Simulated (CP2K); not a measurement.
# C3H6F2O (SMILES CCOC(F)F) at PM6, part 2 of 2

CP2K 2026.2. Earlier steps stand in the parts before.

### 3 The doublet anion at the same level

molecule.xyz

```xyz
12

C     -1.514900    -0.911200    -0.359700
C     -0.098200    -0.531100    -0.207500
O     -0.025400     0.800200     0.279900
C      1.434400     1.203100     0.419300
F      1.378500     2.419200     0.960300
F      1.977600     0.371700     1.288200
H     -2.061200    -0.781400     0.590100
H     -1.650600    -1.865100    -0.762900
H     -2.041600    -0.148100    -1.018500
H      0.415100    -0.601000    -1.151600
H      0.357400    -1.230700     0.516300
H      1.905900     1.219100    -0.519800
```

calc.py

```python
import numpy as np
from ase.io import read
from ase.calculators.cp2k import CP2K

atoms = read("molecule.xyz")
atoms.set_cell([12.0, 12.3, 10.4])
atoms.center()
cp2k_input = """
&FORCE_EVAL
 METHOD QS
 &DFT
  CHARGE -1
  MULTIPLICITY 2
  UKS T
  &QS
   METHOD PM6
   EPS_DEFAULT 1.0E-10
   &SE
    &COULOMB
     CUTOFF [angstrom] 50
     RC_RANGE [angstrom] 0
    &END COULOMB
    &EXCHANGE
     CUTOFF [angstrom] 50
     RC_RANGE [angstrom] 0
    &END EXCHANGE
   &END SE
  &END QS
  &POISSON
   PERIODIC NONE
   POISSON_SOLVER ANALYTIC
  &END POISSON
  &SCF
   SCF_GUESS ATOMIC
   EPS_SCF 1.0E-07
   MAX_SCF 50
   &OT
    MINIMIZER DIIS
    PRECONDITIONER FULL_SINGLE_INVERSE
   &END OT
   &OUTER_SCF
    EPS_SCF 1.0E-07
    MAX_SCF 10
   &END OUTER_SCF
  &END SCF
  &PRINT
   &MOMENTS
    PERIODIC F
    REFERENCE COM
    MAX_MOMENT 1
   &END MOMENTS
   &MO_CUBES
    NLUMO 5
    NHOMO -1
    WRITE_CUBE F
   &END MO_CUBES
   &HIRSHFELD OFF
   &END HIRSHFELD
  &END PRINT
 &END DFT
 &SUBSYS
 &END SUBSYS
&END FORCE_EVAL
"""
cp2k = CP2K(command="cp2k.psmp -s", label="molecule", inp=cp2k_input, basis_set=None, basis_set_file=None, potential_file=None, pseudo_potential=None, xc=None, cutoff=None, max_scf=None, charge=None, uks=False,
            force_eval_method=None, print_level="LOW", poisson_solver=None, stress_tensor=False)
atoms.calc = cp2k
print("E / eV:", round(atoms.get_potential_energy(), 6))
forces = atoms.get_forces()
print(np.array2string(forces, precision=5, suppress_small=True))
print("largest force / (eV/A): %.4f" % np.linalg.norm(forces, axis=1).max())
```

The run is started by

```
OMP_NUM_THREADS=1 python calc.py
```

Output:

```text
E / eV: -1682.612894
[[-2.76459  1.29542 -0.3966 ]
 [ 0.30748 -0.38402  0.46176]
 [ 0.76528 -0.31685  0.06712]
 [-2.60083  0.60585 -1.10835]
 [ 0.67561  1.1834   0.94395]
 [ 1.36036 -0.50592  1.43663]
 [ 0.12822 -0.22063 -0.0066 ]
 [-0.32587 -1.11285 -0.37277]
 [ 0.40358 -0.59571  0.33596]
 [ 0.54266 -0.02712 -0.63019]
 [ 0.30953  0.03106  0.07364]
 [ 1.19857  0.04737 -0.80455]]
largest force / (eV/A): 3.0787
```

molecule.out:

```text
CP2K| version string:                                       CP2K version 2026.2
 CP2K| Input file name                                              molecule.inp

 GLOBAL| Basis set file name                                           BASIS_SET
 GLOBAL| Potential file name                                           POTENTIAL
 GLOBAL| Coordinate file name                                      __STD_INPUT__
 GLOBAL| Method name                                                        CP2K
 GLOBAL| Project name                                                   molecule
 GLOBAL| Run type                                                   ENERGY_FORCE
 GLOBAL| FFT library                                                       FFTW3
 GLOBAL| Diagonalization library                                       ScaLAPACK
 GLOBAL| Global print level                                                  LOW
 GLOBAL| Total number of message passing processes                             1
 GLOBAL| Number of threads for this process                                    1
 GLOBAL| CPU model name                                                  UNKNOWN

 GENERATE|  Preliminary Number of Bonds generated:                             0
 GENERATE|  Achieved consistency in connectivity generation.

 *** WARNING in qs_kind_types.F:2264 :: Information provided in the input ***
 *** file regarding BASIS for KIND <C> will be ignored!                   ***

 *** WARNING in qs_kind_types.F:2264 :: Information provided in the input ***
 *** file regarding BASIS for KIND <O> will be ignored!                   ***

 *** WARNING in qs_kind_types.F:2264 :: Information provided in the input ***
 *** file regarding BASIS for KIND <F> will be ignored!                   ***

 *** WARNING in qs_kind_types.F:2264 :: Information provided in the input ***
 *** file regarding BASIS for KIND <H> will be ignored!                   ***

                                   2008 - 2015

 SEMIEMPIRICAL|                             Coulomb Integral cutoff/taper values
 SEMIEMPIRICAL| Cutoff [a.u.]                                             94.486
 SEMIEMPIRICAL| Taper  [a.u.]                                             94.486
 SEMIEMPIRICAL| Range  [a.u.]                                              0.000

 SEMIEMPIRICAL|                            Exchange Integral cutoff/taper values
 SEMIEMPIRICAL| Cutoff [a.u.]                                             94.486
 SEMIEMPIRICAL| Taper  [a.u.]                                             94.486
 SEMIEMPIRICAL| Range  [a.u.]                                              0.000

 TOTAL NUMBERS AND MAXIMUM NUMBERS

  Total number of            - Atomic kinds:                                   4
                             - Atoms:                                         12
                             - Shell sets:                                    18
                             - Shells:                                        18
                             - Primitive Cartesian functions:                108
                             - Cartesian basis functions:                     30
                             - Spherical basis functions:                     30

  Maximum angular momentum of the orbital basis functions:                     1

 SCF PARAMETERS         Density guess:                                    ATOMIC
                        --------------------------------------------------------
                        max_scf:                                              50
                        max_scf_history:                                       0
                        max_diis:                                              4
                        --------------------------------------------------------
                        eps_scf:                                        1.00E-07
                        eps_scf_history:                                0.00E+00
                        eps_diis:                                       0.00E+00
                        eps_eigval:                                     1.00E-05
                        --------------------------------------------------------
                        level_shift [a.u.]:                             0.000000
                        --------------------------------------------------------
                        Outer loop SCF in use
                        No variables optimised in outer loop
                        eps_scf                                         1.00E-07
                        max_scf                                               10
                        No outer loop optimization
                        step_size                                       5.00E-01

 Extrapolation method: initial_guess

 Spin 1

 Number of electrons:                                                         20
 Number of occupied orbitals:                                                 20
 Number of molecular orbitals:                                                20

 Spin 2

 Number of electrons:                                                         19
 Number of occupied orbitals:                                                 19
 Number of molecular orbitals:                                                19

 Number of orbital functions:                                                 30
 Number of independent orbital functions:                                     30

 SCF WAVEFUNCTION OPTIMIZATION

  ----------------------------------- OT ---------------------------------------
  Minimizer      : DIIS                : direct inversion
                                         in the iterative subspace
                                         using   7 DIIS vectors
                                         safer DIIS on
  Preconditioner : FULL_SINGLE_INVERSE : inversion of
                                         H + eS - 2*(Sc)(c^T*H*c+const)(Sc)^T
  Precond_solver : DEFAULT
  stepsize       :    0.08000000                  energy_gap     :    0.08000000
  eps_taylor     :   0.10000E-15                  max_taylor     :             4
  ----------------------------------- OT ---------------------------------------

  Step     Update method      Time    Convergence         Total energy    Change
  ------------------------------------------------------------------------------
     1 OT DIIS     0.80E-01    0.0     0.14964800       -54.1340164413 -5.41E+01
     2 OT DIIS     0.80E-01    0.0     0.09331985       -55.8139739252 -1.68E+00
     3 OT DIIS     0.80E-01    0.0     0.07026363       -56.8917581603 -1.08E+00
     4 OT DIIS     0.80E-01    0.0     0.06570105       -57.4446133762 -5.53E-01
     5 OT SD       0.80E-01    0.0     0.04512875       -58.9732213395 -1.53E+00
     6 OT DIIS     0.80E-01    0.0     0.04270176       -59.1585356104 -1.85E-01
[... 42 lines of this table left out ...]
    49 OT DIIS     0.80E-01    0.0     0.00236414       -61.7768937162 -3.01E-03
    50 OT DIIS     0.80E-01    0.0     0.00221453       -61.7791707405 -2.28E-03

  Leaving inner SCF loop after reaching    50 steps.

  Core-core repulsion energy [eV]:                           3561.29200982052998
  Core Hamiltonian energy [eV]:                             -2842.93658892944859
  Two-electron integral energy [eV]:                        -4798.90430049951920
  Electronic energy [eV]:                                   -5242.38873917920773

  Total energy [eV]:                                        -1681.09672935867843

  Atomic reference energy [eV]:                              1676.53750404757739
  Heat of formation [kcal/mol]:                              -105.13824169313331

  outer SCF iter =    1 RMS gradient =   0.22E-02 energy =        -61.7791707405

  ----------------------------------- OT ---------------------------------------
  Minimizer      : DIIS                : direct inversion
                                         in the iterative subspace
                                         using   7 DIIS vectors
                                         safer DIIS on
  Preconditioner : FULL_SINGLE_INVERSE : inversion of
                                         H + eS - 2*(Sc)(c^T*H*c+const)(Sc)^T
  Precond_solver : DEFAULT
  stepsize       :    0.08000000                  energy_gap     :    0.08000000
  eps_taylor     :   0.10000E-15                  max_taylor     :             4
  ----------------------------------- OT ---------------------------------------

  Step     Update method      Time    Convergence         Total energy    Change
  ------------------------------------------------------------------------------
     1 OT DIIS     0.80E-01    0.0     0.00701600       -61.7837357448 -4.57E-03
     2 OT DIIS     0.80E-01    0.0     0.00623943       -61.7880783257 -4.34E-03
     3 OT DIIS     0.80E-01    0.0     0.00396064       -61.8026118870 -1.45E-02
     4 OT DIIS     0.80E-01    0.0     0.00326388       -61.8103868796 -7.77E-03
     5 OT DIIS     0.80E-01    0.0     0.00299870       -61.8139831174 -3.60E-03
     6 OT DIIS     0.80E-01    0.0     0.00252293       -61.8199340831 -5.95E-03
[... 42 lines of this table left out ...]
    49 OT DIIS     0.80E-01    0.0     0.00000032       -61.8348887542 -4.06E-11
    50 OT DIIS     0.80E-01    0.0     0.00000026       -61.8348887542 -6.14E-11

  Leaving inner SCF loop after reaching    50 steps.

  Core-core repulsion energy [eV]:                           3561.29200982052998
  Core Hamiltonian energy [eV]:                             -2835.71056681110758
  Two-electron integral energy [eV]:                        -4816.38867325688989
  Electronic energy [eV]:                                   -5243.90490343955207

  Total energy [eV]:                                        -1682.61289361902277

  Atomic reference energy [eV]:                              1676.53750404757739
  Heat of formation [kcal/mol]:                              -140.10182290997682

  outer SCF iter =    2 RMS gradient =   0.26E-06 energy =        -61.8348887542

  ----------------------------------- OT ---------------------------------------
  Minimizer      : DIIS                : direct inversion
                                         in the iterative subspace
                                         using   7 DIIS vectors
                                         safer DIIS on
  Preconditioner : FULL_SINGLE_INVERSE : inversion of
                                         H + eS - 2*(Sc)(c^T*H*c+const)(Sc)^T
  Precond_solver : DEFAULT
  stepsize       :    0.08000000                  energy_gap     :    0.08000000
  eps_taylor     :   0.10000E-15                  max_taylor     :             4
  ----------------------------------- OT ---------------------------------------

  Step     Update method      Time    Convergence         Total energy    Change
  ------------------------------------------------------------------------------
     1 OT DIIS     0.80E-01    0.0     0.00000023       -61.8348887543 -2.69E-11
     2 OT DIIS     0.80E-01    0.0     0.00000022       -61.8348887543 -4.55E-12
     3 OT DIIS     0.80E-01    0.0     0.00000017       -61.8348887543 -2.60E-11
     4 OT DIIS     0.80E-01    0.0     0.00000012       -61.8348887543 -2.46E-11
     5 OT DIIS     0.80E-01    0.0     0.00000009       -61.8348887543 -1.10E-11

  *** SCF run converged in     5 steps ***

  Core-core repulsion energy [eV]:                           3561.29200982052998
  Core Hamiltonian energy [eV]:                             -2835.71046048190965
  Two-electron integral energy [eV]:                        -4816.38888592035255
  Electronic energy [eV]:                                   -5243.90490344208592

  Total energy [eV]:                                        -1682.61289362155640

  Atomic reference energy [eV]:                              1676.53750404757739
  Heat of formation [kcal/mol]:                              -140.10182296840392

  outer SCF iter =    3 RMS gradient =   0.92E-07 energy =        -61.8348887543
  outer SCF loop converged in   3 iterations or  105 steps

 SE_DIPOLE| Dipole type                                             non-periodic
 SE_DIPOLE| Moment [a.u.]          -0.24631909       0.77763999       0.58576915
 SE_DIPOLE| Moment [Debye]         -0.62608063       1.97656352       1.48887653
 SE_DIPOLE| Derivative [a.u.]       0.00000000       0.00000000       0.00000000

 *** WARNING in qs_scf_post_se.F:140 :: Printing of MO cube files not ***
 *** implemented for Semi-Empirical method.                           ***

 ENERGY| Total FORCE_EVAL ( QS ) energy [hartree]            -61.834888754342387

 -------------------------------------------------------------------------------
 -                                                                             -
 -                                T I M I N G                                  -
 -                                                                             -
 -------------------------------------------------------------------------------
 SUBROUTINE                       CALLS  ASD         SELF TIME        TOTAL TIME
                                MAXIMUM       AVERAGE  MAXIMUM  AVERAGE  MAXIMUM
 CP2K                                 1  1.0    0.048    0.048    1.886    1.886
 qs_forces                            1  2.0    0.000    0.000    1.827    1.827
 qs_energies                          1  3.0    0.000    0.000    1.823    1.823
 scf_env_do_scf                       1  4.0    0.000    0.000    1.818    1.818
 scf_env_do_scf_inner_loop          105  5.0    0.008    0.008    1.778    1.778
 qs_scf_new_mos                     105  6.0    0.001    0.001    1.614    1.614
 qs_scf_loop_do_ot                  105  7.0    0.001    0.001    1.614    1.614
 ot_scf_mini                        105  8.0    0.002    0.002    1.532    1.532
 dbcsr_multiply_generic            4370 11.2    0.091    0.091    1.386    1.386
 ot_mini                            105  9.0    0.001    0.001    1.034    1.034
 qs_ot_get_derivative               210 10.0    0.001    0.001    0.855    0.855
 qs_ot_get_derivative_diag          190 11.0    0.003    0.003    0.608    0.608
 make_m2s                          8740 12.2    0.039    0.039    0.547    0.547
 multiply_cannon                   4370 12.2    0.243    0.243    0.413    0.413
 qs_ot_get_p                        216  8.9    0.001    0.001    0.362    0.362
 -------------------------------------------------------------------------------

 -------------------------------------------------------------------------------
```

Wall time 2.8 s (1 thread of Arm Neoverse V1, shared host).

### 4 Outcome

This closing draws on all 2 parts.

At PM6:

```
                                         quantity            value
                    singlet C3H6F2O: total energy     -61.85015 Eh
                   singlet C3H6F2O: dipole moment           2.66 D
                     singlet C3H6F2O: HOMO energy        -10.61 eV
                     singlet C3H6F2O: LUMO energy          1.03 eV
                   singlet C3H6F2O: HOMO–LUMO gap         11.64 eV
               singlet C3H6F2O: heat of formation  -149.7 kcal/mol
                      doublet anion: total energy     -61.83489 Eh
                 doublet anion: heat of formation  -140.1 kcal/mol
vertical electron affinity (to the doublet anion)        -0.415 eV
```

In words: The anion lies 0.42 eV (9.6 kcal/mol) above the neutral: the electron isn't bound at this level.
